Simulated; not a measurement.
System: C$_{4}$H$_{10}$O (charge 0, singlet). 
Coordinates optimised at B3LYP-D3(BJ)/def2-TZVP:
```
C
H 1 1.0955
C 1 1.5216 2 106.78
H 3 1.0973 1 109.57 2 64.43
H 3 1.0990 4 107.84 1 -118.94
O 3 1.4260 4 110.43 5 -120.99
H 6 0.9619 3 108.86 4 62.17
C 1 1.5278 2 108.43 3 -120.12
H 8 1.0892 1 111.04 2 61.09
H 8 1.0918 9 108.45 1 122.04
H 8 1.0942 9 108.08 10 116.55
C 1 1.5283 2 108.57 3 118.60
H 12 1.0912 1 110.78 2 61.87
H 12 1.0922 13 107.86 1 122.50
H 12 1.0937 13 107.52 14 116.12
```
Charge 0, spin multiplicity 1.


Wanted: enthalpy of formation at 298 K (from the atomisation energy, B3LYP-D3(BJ)/def2-TZVP harmonic zero-point and thermal terms from the program, and the atoms' enthalpies of formation in the G2/97 table; no spin-orbit terms, and no core term in the frozen-core levels), in kcal/mol. Valence correlation only, unless marked. UHF or UKS for open shells. Spin-orbit coupling is left out. No relativistic terms. The coupled-cluster limit lacks core correlation, which all-electron functionals hold. CBS(X,Y): correlation extrapolated as X^-3; Hartree-Fock from the larger set. [CCSD(T)-MP2]/basis is that difference in the basis named.

Measured: -67.8 kcal/mol (CRC Handbook, as tabulated in the package chemicals); it holds spin-orbit and relativistic effects, and any other conformers, which these rows lack, and core correlation, which the frozen-core levels lack. This is an older compilation, not checked against later work.

| level | program | enthalpy of formation at 298 K (kcal/mol) | error against measurement |
|---|---|---|---|
| HSE06-D4/def2-TZVPD | unnamed code + dftd4 | -71.3 | -3.5 |
| LC-wPBE-D3(BJ)/def2-TZVPD | unnamed code + dftd3 | -68.2 | -0.4 |
| RI-MP2/CBS(aug-cc-pVTZ,aug-cc-pVQZ) | unnamed code | -81.6 | -13.8 |
| SCS-MP2/aug-cc-pVDZ | unnamed code | 7.1 | 74.9 |
| CCSD/6-31G | unnamed code | 132.4 | 200.2 |
| CCSD/aug-cc-pVDZ | unnamed code | 28.2 | 96.0 |
| CCSD/aug-cc-pVTZ | unnamed code | -25.2 | 42.6 |
| CCSD/cc-pVQZ | unnamed code | -35.8 | 32.0 |
| RI-MP2/CBS(cc-pVTZ,cc-pVQZ)+[CCSD(T)-MP2]/cc-pVTZ | unnamed code | -67.8 | 0.0 |
| CCSD(T)/CBS(cc-pVTZ,cc-pVQZ) | unnamed code | -65.7 | 2.1 |
